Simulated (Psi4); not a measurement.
# C2H4F− (SMILES C[CH-]F): CAM-B3LYP/6-311+G(d,p) (sweep point 4)

What is the vertical ionisation energy of C2H4F− at CAM-B3LYP/6-311+G** (sweep point 4)? 

The calculation is run with Psi4 1.11.

4 further runs of the same task are left out: 4 set aside as unsound or not needed.

### 1 The system as given

C2H4F−: 7 atoms, total charge -1, spin state singlet. As SMILES, `C[CH-]F`. The shape is that of a GFN2-xTB optimisation.

Bond lengths: C1–C2 1.534 Å, C2–F3 1.512 Å, C1–H4 1.112 Å, C1–H5 1.097 Å, C1–H6 1.097 Å, C2–H7 1.137 Å. Angles: C1–C2–F3 104.2°, C1–C2–H7 105.5°, F3–C2–H7 100.0°, C2–C1–H4 116.8°, C2–C1–H5 108.1°, C2–C1–H6 110.3°, H4–C1–H5 107.2°, H4–C1–H6 106.6°, H5–C1–H6 107.5°.

### 2 The energy at CAM-B3LYP/6-311+G(d,p) (sweep point 4)

Input file calc.inp:

```
memory 1600 MB

molecule system {
  -1 1
  C     -0.493040     0.360290    -0.091850
  C      0.969020    -0.047280     0.128740
  F      0.898020    -1.118910     1.193240
  H     -1.211500    -0.457090    -0.321760
  H     -0.527430     1.067250    -0.930470
  H     -0.880610     0.878910     0.794150
  H      1.245550    -0.683170    -0.772050
  symmetry c1
}

set basis 6-311+G**
set reference rks
set puream true
set scf_type pk
set dft_radial_points 99
set dft_spherical_points 590
set d_convergence 1e-05
set e_convergence 1e-05

energy_value = energy('cam-b3lyp')
```

Started as:

```bash
$ psi4 -i calc.inp -o calc.out -n 1
```

calc.out (excerpt; [...] marks lines left out):

```text
[...]
  Running in c1 symmetry.
[...]
  Nuclear repulsion =   69.247302818549116
[...]
  Multiplicity = 1
[...]
  Nalpha       = 13
  Nbeta        = 13
[...]
    Number of basis functions: 90
[...]
   @RKS iter   1:  -178.05123105929846   -5.03374e-01   8.68883e-03 DIIS/ADIIS
[...]
   @RKS iter   9:  -178.38087932373685   -1.73367e-06   1.69659e-06 DIIS
[...]
    Orbital Energies [Eh]
    ---------------------
    Doubly Occupied:
       1A    -24.472555     2A    -10.038774     3A    -10.032842
       4A     -0.985415     5A     -0.605867     6A     -0.437708
       7A     -0.307195     8A     -0.284136     9A     -0.262026
      10A     -0.237052    11A     -0.216698    12A     -0.158242
      13A     -0.002425
[...]
  @RKS Final Energy:  -178.38087932373685
   => Energetics <=
    Nuclear Repulsion Energy =             69.2473028185491160
    One-Electron Energy =                -387.7710285561404362
    Two-Electron Energy =                 156.8241634193965979
    DFT Exchange-Correlation Energy =     -16.6813170055420841
    Empirical Dispersion Energy =           0.0000000000000000
    VV10 Nonlocal Energy =                  0.0000000000000000
    Total Energy =                       -178.3808793237368491
[...]
 Multipole Moments:
 ------------------------------------------------------------------------------------
     Multipole            Electronic (a.u.)      Nuclear  (a.u.)        Total (a.u.)
 ------------------------------------------------------------------------------------
 L = 1.  Multiply by 2.5417464519 to convert [e a0] to [Debye]
 Dipole X            :          2.2873299           -3.4115633           -1.1242335
 Dipole Y            :         -3.2588596            2.8069711           -0.4518885
 Dipole Z            :          3.3353632           -3.5841157           -0.2487525
 Magnitude           :                                                    1.2369244
[...]
```

Wall time 21 s (1 thread of Intel Xeon Platinum 8259CL at 2.50GHz (Skylake/Cascade Lake), shared host); peak memory 0.87 GiB.

### 3 Doublet neutral C2H4F

calc.inp: that of step 2 with these lines changed.

```diff
@@ -2,4 +2,4 @@
 
-molecule system {
-  -1 1
+molecule m {
+  0 2
   C     -0.493040     0.360290    -0.091850
@@ -15,3 +15,3 @@
 set basis 6-311+G**
-set reference rks
+set reference uks
 set puream true
@@ -22,3 +22,4 @@
 set e_convergence 1e-05
+set maxiter 150
 
-energy_value = energy('cam-b3lyp')
+e_tot, wfn = energy('cam-b3lyp', return_wfn=True)
```

Started as:

```bash
$ psi4 calc.inp calc.out -n 1
```

calc.out (excerpt; [...] marks lines left out):

```text
[...]
  Running in c1 symmetry.
[...]
  Nuclear repulsion =   69.247302818549116
[...]
  Multiplicity = 2
[...]
  Nalpha       = 13
  Nbeta        = 12
[...]
    Number of basis functions: 90
[...]
   @UKS iter   1:  -178.18617943101520   -6.38322e-01   6.52679e-03 DIIS/ADIIS
[...]
   @UKS iter   8:  -178.34713436948934   -2.67885e-06   3.53147e-06 DIIS
[...]
   @S^2 Observed:                7.527213899E-01
[...]
    Orbital Energies [Eh]
    ---------------------
    Alpha Occupied:
       1A    -24.737034     2A    -10.368646     3A    -10.265657
       4A     -1.245646     5A     -0.857091     6A     -0.702941
       7A     -0.562188     8A     -0.533063     9A     -0.519425
      10A     -0.473880    11A     -0.461258    12A     -0.418182
      13A     -0.348371
    Alpha Virtual:
      14A      0.033332    15A      0.054633    16A      0.061056
      17A      0.069679    18A      0.085314    19A      0.102820
      20A      0.107375    21A      0.151178    22A      0.160645
      23A      0.185381    24A      0.189445    25A      0.216535
[...]
  @UKS Final Energy:  -178.34713436948934
   => Energetics <=
    Nuclear Repulsion Energy =             69.2473028185491160
    One-Electron Energy =                -381.3829000004703857
    Two-Electron Energy =                 150.3073689460802029
    DFT Exchange-Correlation Energy =     -16.5189061336482474
    Empirical Dispersion Energy =           0.0000000000000000
    VV10 Nonlocal Energy =                  0.0000000000000000
    Total Energy =                       -178.3471343694893392
[...]
 Multipole Moments:
 ------------------------------------------------------------------------------------
     Multipole            Electronic (a.u.)      Nuclear  (a.u.)        Total (a.u.)
 ------------------------------------------------------------------------------------
 L = 1.  Multiply by 2.5417464519 to convert [e a0] to [Debye]
 Dipole X            :          3.0150114           -3.4115633           -0.3965519
 Dipole Y            :         -2.3403649            2.8069711            0.4666062
 Dipole Z            :          2.7947849           -3.5841157           -0.7893308
 Magnitude           :                                                    0.9990084
[...]
```

It took 29 s on 1 thread of Intel Xeon Platinum 8259CL at 2.50GHz (Skylake/Cascade Lake), shared host; peak memory 0.87 GiB.

### 4 Outcome

Level: CAM-B3LYP/6-311+G** (sweep point 4).

| quantity | value |
| --- | --- |
| singlet C2H4F−: total energy | -178.38088 Eh |
| singlet C2H4F−: HOMO energy | -0.07 eV |
| singlet C2H4F−: LUMO energy | 4.80 eV |
| singlet C2H4F−: HOMO–LUMO gap (to an unbound level, set by the basis) | 4.86 eV |
| doublet neutral C2H4F: total energy | -178.34713 Eh |
| doublet neutral C2H4F: dipole moment | 2.54 D |
| doublet neutral C2H4F: HOMO energy (highest over α and β) | -9.48 eV |
| doublet neutral C2H4F: LUMO energy (lowest over α and β) | -1.91 eV |
| doublet neutral C2H4F: ⟨S²⟩ | 0.753 |
| vertical detachment energy (to the doublet neutral) | 0.918 eV |

Removing an electron at fixed nuclei costs 0.92 eV (88.6 kJ/mol). −ε(HOMO) before ionisation, 0.07 eV, is 0.85 eV below this ionisation energy.
